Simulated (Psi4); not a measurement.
# CH7AlSi (SMILES [CH3][AlH][SiH3]) at DSD-PBEP86/cc-pVDZ (density fitting for correlation), part 2 of 2

Psi4 1.11. The steps go on from the part before.

## (3) The distorted shape, same level

input.in reads:

```
memory 2200 mb

molecule molecule1 {
  0 1
  C     -2.60772190     1.42390675    -2.23620741
  Al     0.86464986     0.18103387    -2.10109199
  Si     2.28685774    -2.49633010     1.42570387
  H     -3.51630222     0.84206007    -4.00329031
  H     -3.78350949     0.77554171    -0.66962445
  H     -2.62586327     3.49466863    -2.23242796
  H      2.76911585     0.93635741    -4.30602443
  H      0.72443218    -4.84015741     1.60636169
  H      1.89010407    -0.74644182     4.62699442
  H      4.97952849    -3.30192035     1.24617989
  units bohr
  symmetry c1
}

set puream true
set e_convergence 1e-09
set d_convergence 1e-08
set scf_type pk
set dft_radial_points 99
set dft_spherical_points 590
set num_frozen_docc 11

energy_value, wavefunction = energy("dsd-pbep86/cc-pVDZ", return_wfn=True)
```

Launch:

```bash
psi4 -n 1 input.in input.out
```

input.out:

```text
Psi4 1.11 release

   => Loading Basis Set <=

    Name: CC-PVDZ
    Role: ORBITAL
    Keyword: BASIS

         ---------------------------------------------------------
                                   SCF
                              RKS Reference
                        1 Threads,   2098 MiB Core
         ---------------------------------------------------------

  ==> Geometry <==

    Molecular point group: c1
    Full point group: C1

    Geometry (in Bohr), charge = 0, multiplicity = 1:

       Center              X                  Y                   Z               Mass
    ------------   -----------------  -----------------  -----------------  -----------------
         C           -3.370519212803     2.109328767478    -1.595789511321    12.000000000000
         AL           0.101852547197     0.866455887478    -1.460674091321    26.981538530000
         SI           1.524060427197    -1.810908082522     2.066121768679    27.976926534650
         H           -4.279099532803     1.527482087478    -3.362872411321     1.007825032230
         H           -4.546306802803     1.460963727478    -0.029206551321     1.007825032230
         H           -3.388660582803     4.180090647478    -1.592010061321     1.007825032230
         H            2.006318537197     1.621779427478    -3.665606531321     1.007825032230
         H           -0.038365132803    -4.154735392522     2.246779588679     1.007825032230
         H            1.127306757197    -0.061019802522     5.267412318679     1.007825032230
         H            4.216731177197    -2.616498332522     1.886597788679     1.007825032230

  Running in c1 symmetry.

  Rotational constants: A =      0.50509  B =      0.09094  C =      0.08107 [cm^-1]
  Rotational constants: A =  15142.22276  B =   2726.43003  C =   2430.39598 [MHz]
  Nuclear repulsion =  126.361924349593210

  Charge       = 0
  Multiplicity = 1
  Electrons    = 40
  Nalpha       = 20
  Nbeta        = 20

  ==> Algorithm <==

  SCF Algorithm Type is PK.
  DIIS enabled.
  MOM disabled.
  Fractional occupation disabled.
  Guess Type is SAD.
  Energy threshold   = 1.00e-09
  Density threshold  = 1.00e-08
  Integral threshold = 1.00e-12

  ==> Primary Basis <==

  Basis Set: CC-PVDZ
    Blend: CC-PVDZ
    Number of shells: 43
    Number of basis functions: 85
    Number of Cartesian functions: 88
    Spherical Harmonics?: true
    Max angular momentum: 2

  ==> DFT Potential <==

   => LibXC <=

    Version 7.1.2

   => Composite Functional: DSD-PBEP86 <=

    DSD-PBEP86 SCS Double Hybrid XC Functional (not dispersion corrected)

    Deriv               =              1
    GGA                 =           TRUE
    Meta                =          FALSE

    Exchange Hybrid     =           TRUE
    MP2 Hybrid          =           TRUE

   => Exchange Functionals <=

    0.2800     XC_GGA_X_PBE

   => Exact (HF) Exchange <=

    0.7200               HF

   => Correlation Functionals <=

    0.4400     XC_GGA_C_P86

   => MP2 Correlation <=

    MP2 SCS Hybrid      =           TRUE
    MP2 OS Alpha        =       0.510000
    MP2 SS Alpha        =       0.360000

   => LibXC Density Thresholds  <==

    XC_GGA_C_P86:  1.00E-15
    XC_GGA_X_PBE:  1.00E-15

   => Molecular Quadrature <=

    Radial Scheme          =       TREUTLER
    Pruning Scheme         =           NONE
    Nuclear Scheme         =       TREUTLER

    Blocking Scheme        =         OCTREE
    BS radius alpha        =              1
    Pruning alpha          =              1
    Radial Points          =             99
    Spherical Points       =            590
    Total Points           =         555843
    Total Blocks           =           3925
    Max Points             =            256
    Max Functions          =             85
    Weights Tolerance      =       1.00E-15

  ==> Integral Setup <==

  Using in-core PK algorithm.
   Calculation information:
      Number of atoms:                  10
      Number of AO shells:              43
      Number of primitives:            157
      Number of atomic orbitals:        88
      Number of basis functions:        85

      Integral cutoff                 1.00e-12
      Number of threads:                 1

  Performing in-core PK
  Using 13362680 doubles for integral storage.
  We computed 411932 shell quartets total.
  Whereas there are 447931 unique shell quartets.

  ==> DiskJK: Disk-Based J/K Matrices <==

    J tasked:                  Yes
    K tasked:                  Yes
    wK tasked:                  No
    Memory [MiB]:              449
    Schwarz Cutoff:          1E-12

  Cached 100.0% of DFT collocation blocks in 1.098 [GiB].

  Minimum eigenvalue in the overlap matrix is 1.0312204906E-02.
  Reciprocal condition number of the overlap matrix is 1.9971658205E-03.
    Using symmetric orthogonalization.

  ==> Pre-Iterations <==

  SCF Guess: Superposition of Atomic Densities via on-the-fly atomic UHF (no occupation information).

   -------------------------
    Irrep   Nso     Nmo
   -------------------------
     A         85      85
   -------------------------
    Total      85      85
   -------------------------

  ==> Iterations <==

                        Total Energy        Delta E     RMS |[F,P]|

   @RKS iter SAD:  -572.36296225524438   -5.72363e+02   0.00000e+00
   @RKS iter   1:  -573.20433301028925   -8.41371e-01   5.27301e-03 DIIS/ADIIS
   @RKS iter   2:  -573.28155231421385   -7.72193e-02   3.35221e-03 DIIS/ADIIS
   @RKS iter   3:  -573.32679360260317   -4.52413e-02   2.81821e-04 DIIS/ADIIS
   @RKS iter   4:  -573.32743982882357   -6.46226e-04   8.17129e-05 DIIS
   @RKS iter   5:  -573.32749610264773   -5.62738e-05   1.38318e-05 DIIS
   @RKS iter   6:  -573.32749804979653   -1.94715e-06   1.87965e-06 DIIS
   @RKS iter   7:  -573.32749809149675   -4.17002e-08   4.66001e-07 DIIS
   @RKS iter   8:  -573.32749809388054   -2.38379e-09   8.24056e-08 DIIS
   @RKS iter   9:  -573.32749809398365   -1.03114e-10   1.42788e-08 DIIS
   @RKS iter  10:  -573.32749809398695   -3.29692e-12   3.17893e-09 DIIS
  Energy and wave function converged.

  ==> Post-Iterations <==

   Electrons on quadrature grid:
      Ntotal   =   39.9999992501 ; deviation = -7.499e-07

    Orbital Energies [Eh]
    ---------------------

    Doubly Occupied:

       1A    -67.859831     2A    -57.626324     3A    -10.839488
       4A     -5.843528     5A     -4.636231     6A     -4.033360
       7A     -4.033208     8A     -4.032570     9A     -3.032076
      10A     -3.027497    11A     -3.027008    12A     -0.847657
      13A     -0.640644    14A     -0.502863    15A     -0.496710
      16A     -0.489186    17A     -0.436402    18A     -0.385120
      19A     -0.373403    20A     -0.331431

    Virtual:

      21A     -0.009470    22A      0.063050    23A      0.085950
      24A      0.111720    25A      0.125574    26A      0.148759
      27A      0.180049    28A      0.201315    29A      0.207640
      30A      0.210684    31A      0.264102    32A      0.292127
      33A      0.321215    34A      0.328167    35A      0.344262
      36A      0.352754    37A      0.376767    38A      0.395532
      39A      0.425956    40A      0.460034    41A      0.515534
      42A      0.551907    43A      0.557033    44A      0.574558
      45A      0.586489    46A      0.592221    47A      0.615306
      48A      0.658417    49A      0.675124    50A      0.699963
      51A      0.778558    52A      0.803354    53A      0.812440
      54A      0.852065    55A      0.884703    56A      0.958602
      57A      0.990555    58A      1.048260    59A      1.217629
      60A      1.256308    61A      1.278761    62A      1.418227
      63A      1.506991    64A      1.541688    65A      1.588338
      66A      1.590622    67A      1.637921    68A      1.652160
      69A      1.688279    70A      1.731385    71A      1.775784
      72A      1.805378    73A      1.813984    74A      1.845868
      75A      1.878401    76A      1.928563    77A      1.999086
      78A      2.101579    79A      2.146912    80A      2.161789
      81A      2.289185    82A      2.303778    83A      2.636953
      84A      2.668263    85A      2.679841

    Final Occupation by Irrep:
              A
    DOCC [    20 ]
    NA   [    20 ]
    NB   [    20 ]

  @RKS Final Energy:  -573.32749809398695

   => Energetics <=

    Nuclear Repulsion Energy =            126.3619243495932096
    One-Electron Energy =               -1044.7941317220306701
    Two-Electron Energy =                 358.6010423535146288
    DFT Exchange-Correlation Energy =     -13.4963330750641290
    Empirical Dispersion Energy =           0.0000000000000000
    VV10 Nonlocal Energy =                  0.0000000000000000
    Total Energy =                       -573.3274980939869465

Computation Completed

Properties will be evaluated at   0.000000,   0.000000,   0.000000 [a0]

Properties computed using the SCF density matrix

 Multipole Moments:

 ------------------------------------------------------------------------------------
     Multipole            Electronic (a.u.)      Nuclear  (a.u.)        Total (a.u.)
 ------------------------------------------------------------------------------------

 L = 1.  Multiply by 2.5417464519 to convert [e a0] to [Debye]
 Dipole X            :          2.1599148           -2.4642618           -0.3043470
 Dipole Y            :         -0.4195038            0.5252483            0.1057445
 Dipole Z            :         -1.6248920            1.1132986           -0.5115934
 Magnitude           :                                                    0.6045964

 ------------------------------------------------------------------------------------

	total time  =         13 seconds =       0.22 minutes

   => Loading Basis Set <=

    Name: (CC-PVDZ AUX)
    Role: RIFIT
    Keyword: DF_BASIS_MP2

	 --------------------------------------------------------
	                          DF-MP2
	      2nd-Order Density-Fitted Moller-Plesset Theory
	              RMP2 Wavefunction,   1 Threads

	 --------------------------------------------------------

   => Auxiliary Basis Set <=

  Basis Set: (CC-PVDZ AUX)
    Blend: CC-PVDZ-RI
    Number of shells: 108
    Number of basis functions: 306
    Number of Cartesian functions: 351
    Spherical Harmonics?: true
    Max angular momentum: 3

	 --------------------------------------------------------
	                 NBF =    85, NAUX =   306
	 --------------------------------------------------------
	   CLASS    FOCC     OCC    AOCC    AVIR     VIR    FVIR
	   PAIRS      11      20       9      65      65       0
	 --------------------------------------------------------

	-----------------------------------------------------------
	 ==================> DF-MP2 Energies <====================
	-----------------------------------------------------------
	 Reference Energy          =    -573.3274980939869465 [Eh]
	 Singles Energy            =      -0.0000000000000000 [Eh]
	 Same-Spin Energy          =      -0.0637859344721007 [Eh]
	 Opposite-Spin Energy      =      -0.2987361952002761 [Eh]
	 Correlation Energy        =      -0.3625221296723767 [Eh]
	 Total Energy              =    -573.6900202236593032 [Eh]
	-----------------------------------------------------------
	 ================> DF-SCS-MP2 Energies <==================
	-----------------------------------------------------------
	 SCS Same-Spin Scale       =       0.3600000000000000 [-]
	 SCS Opposite-Spin Scale   =       0.5100000000000000 [-]
	 SCS Same-Spin Energy      =      -0.0229629364099562 [Eh]
	 SCS Opposite-Spin Energy  =      -0.1523554595521408 [Eh]
	 SCS Correlation Energy    =      -0.3797454123976982 [Eh]
	 SCS Total Energy          =    -573.7072435063846569 [Eh]
	-----------------------------------------------------------

    DSD-PBEP86 Energy Summary
    -------------------------
    DFT Reference Energy                  =  -573.3274980939869465
    Scaled MP2 Correlation                =    -0.1753183959620970
    @Final double-hybrid DFT total energy =  -573.5028164899490548

	total time  =          0 seconds =       0.00 minutes

    Psi4 run time: 0:00:13.65
```

Wall time 15 s (1 thread of Intel Xeon 6975P-C (Granite Rapids), shared host); peak memory 1.6 GiB.

## (4) What came out

The summary covers parts 1 to 2.

Level: DSD-PBEP86/cc-pVDZ (density fitting for correlation), 11 core orbitals frozen.

```
                                                          quantity          value
                                         first shape: total energy  -573.53814 Eh
                    first shape: HOMO energy (SCF part's orbitals)       -8.96 eV
                    first shape: LUMO energy (SCF part's orbitals)       -0.05 eV
                  first shape: HOMO–LUMO gap (SCF part's orbitals)        8.91 eV
                                     distorted shape: total energy  -573.50282 Eh
                distorted shape: HOMO energy (SCF part's orbitals)       -9.02 eV
                distorted shape: LUMO energy (SCF part's orbitals)       -0.26 eV
              distorted shape: HOMO–LUMO gap (SCF part's orbitals)        8.76 eV
energy change with the Si3–H9 bond stretched from 1.494 to 1.942 Å       0.961 eV
```

What this shows: With the Si3–H9 bond stretched from 1.494 to 1.942 Å the energy rises by 0.96 eV (92.7 kJ/mol). The first shape isn't relaxed at this level, so the change isn't measured from a minimum. 
